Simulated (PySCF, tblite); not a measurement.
Compound: C₃H₇N.
Numbering: `[H]/[N:4]=[CH:3]\[CH2:2][CH3:1]` (hydrogens: H5, H6, H7 on C1; H8, H9 on C2; H10 on C3; H11 on N4)

Computed with GFN2-xTB (tblite), gas phase: Langevin dynamics at 200 K from the optimised GFN2-xTB geometry, time step 0.5 fs, friction 0.01 fs⁻¹, 2000 steps. Over the second half of the run the saved frames average 221 K.

Frame at 250 fs, instantaneous temperature 226 K:
```
atom  x, y, z in Å
C1     -1.543   -0.995   -0.093
C2     -0.340   -0.027   -0.237
C3      0.832   -0.557    0.497
N4      1.991   -0.650    0.067
H5     -1.874   -1.014    0.940
H6     -2.411   -0.591   -0.617
H7     -1.370   -1.957   -0.412
H8     -0.027    0.126   -1.313
H9     -0.607    0.907    0.247
H10     0.680   -0.940    1.469
H11     2.092   -0.372   -0.890
```

Frame at 425 fs, instantaneous temperature 234 K:
```
atom  x, y, z in Å
C1     -1.129   -1.626    0.205
C2     -0.346   -0.496   -0.395
C3      0.909   -0.341    0.416
N4      2.073   -0.560    0.098
H5     -1.448   -1.363    1.242
H6     -2.030   -1.859   -0.319
H7     -0.438   -2.438    0.264
H8     -0.073   -0.781   -1.390
H9     -0.932    0.416   -0.428
H10     0.763   -0.052    1.484
H11     2.184   -0.830   -0.898
```

Frame at 625 fs, instantaneous temperature 216 K:
```
atom  x, y, z in Å
C1     -0.833   -1.543    0.631
C2      0.071   -0.783   -0.371
C3      1.409   -0.714    0.170
N4      2.495   -0.636   -0.500
H5     -0.922   -0.969    1.561
H6     -1.880   -1.676    0.237
H7     -0.510   -2.544    0.867
H8     -0.001   -1.354   -1.315
H9     -0.253    0.264   -0.548
H10     1.475   -0.714    1.224
H11     2.331   -0.670   -1.514
```

Frame at 800 fs, instantaneous temperature 188 K:
```
atom  x, y, z in Å
C1     -1.212   -0.647    0.624
C2     -0.249   -0.767   -0.558
C3      1.215   -1.015   -0.183
N4      2.196   -0.806   -0.928
H5     -0.773    0.039    1.341
H6     -2.225   -0.352    0.291
H7     -1.353   -1.573    1.133
H8     -0.528   -1.609   -1.224
H9     -0.344    0.147   -1.072
H10     1.478   -1.476    0.744
H11     1.976   -0.335   -1.811
```

Frame at 1000 fs, instantaneous temperature 330 K:
```
atom  x, y, z in Å
C1     -1.429    0.074    0.027
C2     -0.718   -0.995   -0.805
C3      0.575   -1.372   -0.111
N4      1.759   -1.281   -0.476
H5     -0.801    0.987    0.143
H6     -2.412    0.289   -0.369
H7     -1.632   -0.230    1.105
H8     -1.301   -1.904   -0.907
H9     -0.635   -0.613   -1.846
H10     0.380   -1.937    0.801
H11     1.971   -0.824   -1.344
```

Task: What do single points at PBE0/def2-SVPD (PySCF, gas phase, TDDFT, vertical, frozen core in the response) give on these frames?

Result: 
```tsv
t (fs)	GFN2-xTB E above start (eV)	DFT E above lowest frame (eV)	HOMO (eV)	LUMO (eV)	dipole (D)	S1 (eV)	f(S1)
250	0.21	0.05	-7.26	0.05	2.58	5.29	0.002
425	0.17	0.00	-7.33	0.12	2.48	5.43	0.002
625	0.22	0.02	-7.40	-0.31	2.68	5.06	0.002
800	0.18	0.02	-7.29	-0.16	2.45	5.10	0.002
1000	0.20	0.00	-7.15	-0.04	2.40	5.08	0.002
```

The two levels order the frames alike by energy but for pairs within 0.08 eV at one level; measured from each level's lowest frame they differ by 0.03 eV at most. The HOMO–LUMO gap runs from 7.09 to 7.45 eV. These are instantaneous structures, not minima.

The cost below is that of the whole dynamics run. Hardware: Arm Neoverse V2, one thread, no GPU, shared host with 96 logical CPUs at a one-minute load of 77. Cost: 4.3 s, 0.18 GiB resident at most.
